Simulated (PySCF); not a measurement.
fumaronitrile, C₄H₂N₂, SMILES N#C/C=C/C#N, point group C2h.

Force field and properties: B97-2/cc-pVDZ (PySCF, grid level 2). Vibrational terms come from second-order perturbation theory with semi-diagonal cubic constants, by steps of ±0.6 along the normal coordinates of each isotopologue. The parent has the commonest isotopes.

Equilibrium geometry (Å):

| atom | x | y | z |
| --- | --- | --- | --- |
| N1 | -2.9965 | -0.1452 | 0.1049 |
| C2 | -1.8640 | 0.1161 | 0.0520 |
| C3 | -0.4848 | 0.4662 | -0.0156 |
| C4 | 0.4939 | -0.4568 | 0.0537 |
| C5 | 1.8730 | -0.1067 | -0.0138 |
| N6 | 3.0056 | 0.1546 | -0.0668 |
| H7 | -0.2523 | 1.5258 | -0.1272 |
| H8 | 0.2614 | -1.5164 | 0.1653 |

An isotope shift is δ(isotopologue) − δ(parent), that is, the negative of the change in the averaged GIAO shielding; n counts bonds from the nearest label (0: the labelled atom itself). These are computed values; those of heavy atoms are rounded to 5 ppb, about the numerical noise. One-bond deuterium shifts of ¹³C at such levels come out too large, by a quarter to a half.

(1) What isotope shifts arise with ²H at 7?

A mode lies under 250 cm⁻¹, where this perturbation treatment is rough.

Results:

(1) 
| nucleus | n | 0 K (ppb) | 500 K (ppb) |
| --- | --- | --- | --- |
| H7 | 0 | -101 | -88 |
| C3 | 1 | -265 | -265 |
| C2 | 2 | -20 | -10 |
| C4 | 2 | -105 | -65 |
| N1 | 3 | -25 | -40 |
| C5 | 3 | -10 | -15 |
| H8 | 3 | -4 | -2 |
| N6 | 4 | 15 | 45 |

Run time: the PySCF run behind this (8 atoms in its input) took 12 min (wall time) on one thread of Arm Neoverse V1, with a peak memory of 0.6 GiB. The host was shared with other jobs, which can slow a run.
